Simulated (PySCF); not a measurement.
# triplet F2 at 6 levels

Wanted: a comparison of 6 runs (UHF/3-21G, UB3LYP/6-31G*, U-revPBE/cc-pVTZ, UBHLYP/cc-pVTZ, UBLYP/cc-pVTZ, UPBE/cc-pVTZ) of triplet F2. Input form: a Python script.

The calculation is run with PySCF 2.14.0.

3 further runs of the same task are left out: 3 set aside as unsound or not needed. Runs told in other sessions of the task aren't counted.

## Step 1: The molecule

The species is F2 (2 atoms), meant as a triplet with charge 0. SMILES of the parent species: `FF`. Geometry: relaxed at PBE0-D4/def2-TZVP. That shape belongs to the parent species and isn't relaxed for this state.

Bond lengths: F1–F2 1.376 Å.

## Step 2: The energy at UHF/3-21G (run 1)

run.py

```python
from pyscf import gto, scf

mol = gto.M(
    atom='F -0.583900 0.212400 -0.295000; F 0.583900 -0.212400 0.295000',
    basis='3-21g',
    max_memory=1860,
    verbose=4,
    spin=2,
)

myscf = scf.UHF(mol)
myscf.conv_tol = 1e-10
myscf.kernel()
if not myscf.converged:
    myscf = myscf.newton().run(myscf.mo_coeff, myscf.mo_occ)

energy = myscf.e_tot
print('Final energy', energy)
```

Run with:

```bash
OMP_NUM_THREADS=1 python run.py
```

Standard output:

```text
PySCF version 2.14.0

[INPUT] num. atoms = 2
[INPUT] num. electrons = 18
[INPUT] charge = 0
[INPUT] spin (= nelec alpha-beta = 2S) = 2
[INPUT] symmetry False subgroup None
[INPUT] Mole.unit = angstrom
[INPUT] Symbol           X                Y                Z      unit          X                Y                Z       unit  Magmom
[INPUT]  1 F     -0.583900000000   0.212400000000  -0.295000000000 AA   -1.103411084134   0.401377828858  -0.557469206747 Bohr   0.0
[INPUT]  2 F      0.583900000000  -0.212400000000   0.295000000000 AA    1.103411084134  -0.401377828858   0.557469206747 Bohr   0.0

nuclear repulsion = 31.1594507629376
number of shells = 10
number of NR pGTOs = 30
number of NR cGTOs = 18
basis = 3-21g
ecp = {}

[... 19 lines left out ...]
WARN: beta  nocc = 8  HOMO -0.499258977624148 >= LUMO -0.499258977624146
[... 1 line left out ...]
WARN: HOMO -0.16457638519741 >= LUMO -0.499258977624146
[... 34 lines left out ...]
converged SCF energy = -197.512772531921  <S^2> = 2.0132843  2S+1 = 3.0088432
Final energy -197.51277253192148
```

Run time: 0.5 s. Hardware: 1 thread of Arm Neoverse V2, shared host; peak memory 0.099 GiB.

## Step 3: The energy at UB3LYP/6-31G(d) (spherical functions) (run 2)

run.py

```python
from pyscf import gto, dft

mol = gto.M(
    atom='F -0.583900 0.212400 -0.295000; F 0.583900 -0.212400 0.295000',
    basis='6-31g*',
    max_memory=1860,
    spin=2,
    verbose=3,
)

mf = dft.UKS(mol, xc='b3lyp')
mf.conv_tol = 1e-10
mf.grids.level = 5
mf.kernel()
if not mf.converged:
    mf = mf.newton().run(mf.mo_coeff, mf.mo_occ)

etot = mf.e_tot
print('E(%s) = %.9f' % ('B3LYP', etot))
```

Run with:

```bash
OMP_NUM_THREADS=1 python run.py
```

Standard output:

```text
WARN: HOMO -0.185880531378607 >= LUMO -0.407322195616775

converged SCF energy = -199.365499550366  <S^2> = 2.0048921  2S+1 = 3.0032597
E(B3LYP) = -199.365499550
```

It took 2.3 s on 1 thread of Arm Neoverse V2, shared host; peak memory 0.2 GiB.

## Step 4: A single-point energy at U-revPBE/cc-pVTZ (run 3)

input.py

```python
from pyscf import gto, dft

molecule = gto.M(
    atom=[
    ('F', (-0.583900, 0.212400, -0.295000)),
    ('F', (0.583900, -0.212400, 0.295000)),
],
    max_memory=1860,
    verbose=3,
    basis='cc-pvtz',
    spin=2,
)

mf = dft.UKS(molecule)
mf.xc = 'revpbe'
mf.conv_tol = 1e-10
mf.grids.level = 5
mf.kernel()
if not mf.converged:
    mf = mf.newton().run(mf.mo_coeff, mf.mo_occ)

energy = mf.e_tot
print('E(%s) = %.9f' % ('REVPBE', energy))
```

Run with:

```bash
OMP_NUM_THREADS=1 python input.py
```

Standard output:

```text
WARN: HOMO -0.15853774786704 >= LUMO -0.355212248797831

WARN: HOMO -0.166636743576451 >= LUMO -0.272081336166558

WARN: HOMO -0.194300924050044 >= LUMO -0.294896252915885

WARN: HOMO -0.185078599790568 >= LUMO -0.284867685362912

WARN: HOMO -0.186968709807577 >= LUMO -0.285695324561841

WARN: HOMO -0.186921346141743 >= LUMO -0.285587347465942

WARN: HOMO -0.186921177412671 >= LUMO -0.285584032237519

WARN: HOMO -0.186921655196883 >= LUMO -0.285584344741578

WARN: HOMO -0.186921516844585 >= LUMO -0.285584233896397

converged SCF energy = -199.401382820633  <S^2> = 2.0035948  2S+1 = 3.0023956
E(REVPBE) = -199.401382821
```

Wall time 4.2 s (1 thread of Arm Neoverse V2, shared host); peak memory 0.29 GiB.

Runs 4 to 5 aren't shown in full; the table further down has their settings and results.

## Step 5: A single-point energy at UPBE/cc-pVTZ (run 6)

calc.py

```python
from pyscf import gto, dft

system = gto.M(
    atom='''
F   -0.583900   0.212400  -0.295000
F    0.583900  -0.212400   0.295000
''',
    basis='cc-pvtz',
    verbose=4,
    spin=2,
    max_memory=1860,
)

mf = dft.UKS(system)
mf.xc = 'pbe'
mf.conv_tol = 1e-10
mf.grids.level = 5
mf.kernel()
if not mf.converged:
    mf = mf.newton().run(mf.mo_coeff, mf.mo_occ)

e_tot = mf.e_tot
print('E = %.10f Eh' % e_tot)
```

Run with:

```bash
OMP_NUM_THREADS=1 python calc.py
```

Standard output:

```text
PySCF version 2.14.0

[INPUT] num. atoms = 2
[INPUT] num. electrons = 18
[INPUT] charge = 0
[INPUT] spin (= nelec alpha-beta = 2S) = 2
[INPUT] symmetry False subgroup None
[INPUT] Mole.unit = angstrom
[INPUT] Symbol           X                Y                Z      unit          X                Y                Z       unit  Magmom
[INPUT]  1 F     -0.583900000000   0.212400000000  -0.295000000000 AA   -1.103411084134   0.401377828858  -0.557469206747 Bohr   0.0
[INPUT]  2 F      0.583900000000  -0.212400000000   0.295000000000 AA    1.103411084134  -0.401377828858   0.557469206747 Bohr   0.0

nuclear repulsion = 31.1594507629376
number of shells = 18
number of NR pGTOs = 84
number of NR cGTOs = 60
basis = cc-pvtz
ecp = {}

[... 36 lines left out ...]
[... the frontier-level lines of each cycle are left out ...]
[... 1 line left out ...]
[... 5 lines left out ...]
[... 5 lines left out ...]
[... 5 lines left out ...]
[... 5 lines left out ...]
[... 5 lines left out ...]

cycle= 6 E= -199.281391579569  delta_E= -8.91e-08  |g|= 3.08e-05  |ddm|= 0.000266


cycle= 7 E= -199.281391579985  delta_E= -4.16e-10  |g|= 1.59e-06  |ddm|= 2.64e-05


cycle= 8 E= -199.281391579985  delta_E= -7.96e-13  |g|= 2.07e-07  |ddm|= 1.4e-06


Extra cycle  E= -199.281391579985  delta_E= 3.41e-13  |g|= 2.28e-07  |ddm|= 3e-07
converged SCF energy = -199.281391579985  <S^2> = 2.0033296  2S+1 = 3.0022189
E = -199.2813915800 Eh
```

Run time: 4.2 s. Hardware: 1 thread of Arm Neoverse V2, shared host; peak memory 0.29 GiB.

## Step 6: The series

| run | level | integration grid | energy (Eh) | dipole moment (D) | HOMO energy (eV) | ⟨S²⟩ | wall time |
| --- | --- | --- | --- | --- | --- | --- | --- |
| 1 | UHF/3-21G | – | -197.512773 | 0.00 | -14.05 | 2.013 | 0.5 s |
| 2 | UB3LYP/6-31G* (spherical functions) | 5 | -199.365500 | 0.00 | -6.73 | 2.005 | 2.3 s |
| 3 | U-revPBE/cc-pVTZ | 5 | -199.401383 | 0.00 | -5.09 | 2.004 | 4.2 s |
| 4 | UBHLYP/cc-pVTZ | 5 | -199.374084 | 0.00 | -10.49 | 2.014 | 4.5 s |
| 5 | UBLYP/cc-pVTZ | 5 | -199.457854 | 0.00 | -5.16 | 2.004 | 4.2 s |
| 6 | UPBE/cc-pVTZ | 5 | -199.281392 | 0.00 | -5.16 | 2.003 | 4.2 s |

## Step 7: Outcome

| quantity | value |
| --- | --- |
| run 6: total energy | -199.28139 Eh |
| run 6: dipole moment | 0.00 D |
| run 6: HOMO energy (highest over α and β) | -5.16 eV |
| run 6: ⟨S²⟩ | 2.003 |

In words: Totals of different functionals can't be ranked against each other. All runs together took 20 s, the longest 4.5 s.
